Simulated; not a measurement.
**What a trial cell of HfZn3 relaxes into**

Theory: DFT r2SCAN, scalar-relativistic, plane waves, PAW. Cutoff 500 eV, Γ-centred k mesh, Gaussian smearing, no spin polarisation in the final step.

The start puts HfZn3 on the A15 structure type (Pm-3n, No. 223), with Hf in place of Si, Zn in place of Cr, at a guessed volume.

```xyz
8
Lattice="5.0301 0.0000 0.0000 0.0000 5.0301 0.0000 0.0000 0.0000 5.0301" Properties=species:S:1:pos:R:3 pbc="T T T"
Hf    0.0000    0.0000    0.0000
Hf    2.5151    2.5151    2.5151
Zn    0.0000    2.5151    1.2575
Zn    0.0000    2.5151    3.7726
Zn    1.2575    0.0000    2.5151
Zn    3.7726    0.0000    2.5151
Zn    2.5151    3.7726    0.0000
Zn    2.5151    1.2575    0.0000
```

Cell and atoms relax at zero pressure; the relaxation can't lower the symmetry of the start. After a coarse first stage the cell is made exact in the group found at 0.06 Å.

Energies over the elements count from the elements' standard structures at the same level, with no empirical corrections.

Q: What does it relax into?

A: It keeps Pm-3n (No. 223). The result has the A15 structure. Conventional cell: a = 5.125 Å. Around Hf lie 12 Zn at 2.86 Å; around Zn lie 2 Zn at 2.56 Å, 4 Hf at 2.86 Å and 8 Zn at 3.14 Å.

```cif
data_structure
_symmetry_space_group_name_H-M 'Pm-3n'
_symmetry_Int_Tables_number 223
_cell_length_a 5.1248
_cell_length_b 5.1248
_cell_length_c 5.1248
_cell_angle_alpha 90.000
_cell_angle_beta 90.000
_cell_angle_gamma 90.000
_cell_volume 134.60
loop_
_atom_site_label
_atom_site_type_symbol
_atom_site_symmetry_multiplicity
_atom_site_Wyckoff_symbol
_atom_site_fract_x
_atom_site_fract_y
_atom_site_fract_z
_atom_site_occupancy
Hf1 Hf 2 a 0.00000 0.00000 0.00000 1
Zn1 Zn 6 c 0.00000 0.50000 0.25000 1
```

Q: What are its volume, energy, density and gap?

A: The volume per atom is 16.82 Å³. The density is 9.24 g/cm³ and the energy over the elements is 0.17 eV/atom. The gap on the 8×8×8 mesh is 0 eV (a metal).

The final run used a 8×8×8 mesh on its 8-atom cell and 0.10 eV smearing. The k mesh leaves about 4 meV/atom of noise in metals. Spin–orbit coupling is left out. Symmetry constrained the relaxation, so the result can be a saddle point.

Cost: 3 runs of about 7.4 core-minutes in all, on Intel Xeon Platinum 8259CL (Skylake/Cascade Lake) (shared hosts).